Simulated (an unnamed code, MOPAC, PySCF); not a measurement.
Pair of molecules: H2O (SMILES O) (first 3 atoms) with C2H2 (SMILES C#C); geometry from B3LYP-D3(BJ)/def2-TZVP.
(charge 0, multiplicity 1):
```xyz
7

O      0.0845    -0.3113    -0.1099
H      0.9437    -0.1383    -0.5090
H     -0.5401     0.2448    -0.5874
C     -0.0501    -0.1227     3.1020
C     -0.0834     0.0229     4.2910
H     -0.0188    -0.2459     2.0399
H     -0.1140     0.1477     5.3456
```

Monomers are frozen at their geometry in the pair; levels with a basis set take the counterpoise correction. Rows marked so take none.

Frozen-core correlation. CBS: X⁻³ extrapolation of the correlation energy, Hartree–Fock from the larger set. Rows in 3-21G, 6-31G* carry no dispersion term and start afresh at each structure (6-31G* with six Cartesian d functions). MP2/6-31G* freezes PySCF's default core. The state that PM3 reach isn't checked.

Run with the unnamed code (Gaussian basis) for Hartree–Fock, density functionals and correlated methods; MOPAC for PM3 (differences of heats of formation); PySCF for 3-21G rows, 6-31G* rows, the dispersion terms. Each number belongs to the level named beside it.

Other levels give for the interaction energy: PBE/def2-TZVPPD -2.58; B3LYP/def2-TZVPPD -2.23; B3LYP-D3(BJ)/def2-TZVPPD -2.87; wB97M-V/def2-TZVPPD -2.77; MP2/CBS(aug-cc-pVTZ, aug-cc-pVQZ) + ΔCCSD(T)/aug-cc-pVTZ -2.83 kcal/mol.

Common cheap choices:

| level | interaction energy (kcal/mol) | less -2.83 (MP2/CBS(aug-cc-pVTZ, aug-cc-pVQZ) + ΔCCSD(T)/aug-cc-pVTZ) |
|---|---|---|
| PM3 | -0.72 | 2.11 |
| HF/6-31G* | -2.57 | 0.26 |
| HF/6-31G* (no counterpoise) | -3.25 | -0.42 |
| B3LYP/3-21G (no counterpoise) | -10.36 | -7.54 |
| B3LYP/6-31G* | -3.15 | -0.33 |
| B3LYP/6-31G* (no counterpoise) | -4.36 | -1.54 |
| M06-2X/6-31G* (no counterpoise) | -4.54 | -1.71 |
| MP2/6-31G* (no counterpoise) | -4.34 | -1.52 |

The unnamed code is a quantum-chemistry and plane-wave program.
